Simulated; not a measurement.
Input for the program: R-wB97X-V/def2-TZVPPD on CH6Si (SMILES C[SiH3]). Files ending in .json are basis or fitting sets from the Basis Set Exchange.

Input:
```yaml
crystal:
  periodic: [false, false, false]
  atoms:
    - {symbol: C, position_ang: [0.75075208, -1.12211941, 3.23764206]}
    - {symbol: Si, position_ang: [-0.24961954, 0.43908871, 3.52048417]}
    - {symbol: H, position_ang: [1.71155339, -1.06620195, 3.75254409]}
    - {symbol: H, position_ang: [0.94455328, -1.27224041, 2.17437793]}
    - {symbol: H, position_ang: [0.21780961, -1.99817059, 3.61165887]}
    - {symbol: H, position_ang: [-0.51222285, 0.63482867, 4.96743741]}
    - {symbol: H, position_ang: [-1.55444208, 0.35870361, 2.81907479]}
    - {symbol: H, position_ang: [0.47766457, 1.62782090, 3.01324090]}
basis:
  gaussian:
    orbitals: def2-TZVPPD.json
hamiltonian:
  xc: {name: wB97X-V}
scf: {lower_state_search: off}
```

The log:

```
WARN dft: RAYON_NUM_THREADS=1 ignored (pool sized by the plan → 1); use --threads N
Functional definition: wB97X-V
these checks for a lower state are left out or cut short: stability, starts, cluster_reference, orbital_swaps, neighbouring_geometries, increment
integrals: 0.10 GiB planned
843 factors; their error is unknown
integrals: 0.13 GiB planned
273 factors; integrals over basis functions are off by at most 1.2e-5 eV
mean field: 0.96 GiB planned
mean field evaluation 1: about -9009.3806 eV, gradient 3.2e1 eV
mean field evaluation 2: about -9010.4830 eV, gradient 2.3e1 eV
mean field evaluation 4: about -9011.6740 eV, gradient 2.4e-1 eV
mean field evaluation 8: about -9011.6757 eV, gradient 4.8e-2 eV
mean field evaluation 16: about -9011.6757 eV, gradient 2.1e-6 eV
mean field -9011.67573682 eV, -331.1729749948 hartree, gradient 2.1e-6 eV, S^2 0.000000; 0 other end points of the search recorded, 0 dependent functions left out
reference -9011.67573481 eV, -331.1729749210 hartree; 13, 13 occupied and 174, 174 virtual orbitals, 843 factors
Total energy: -9011.67573481 eV, -331.1729749210 hartree
Checks for a lower state left out: stability, starts, cluster_reference, orbital_swaps, neighbouring_geometries, increment
```

The calculation finished and met its thresholds.

Cost: around 9 core-seconds (rough).
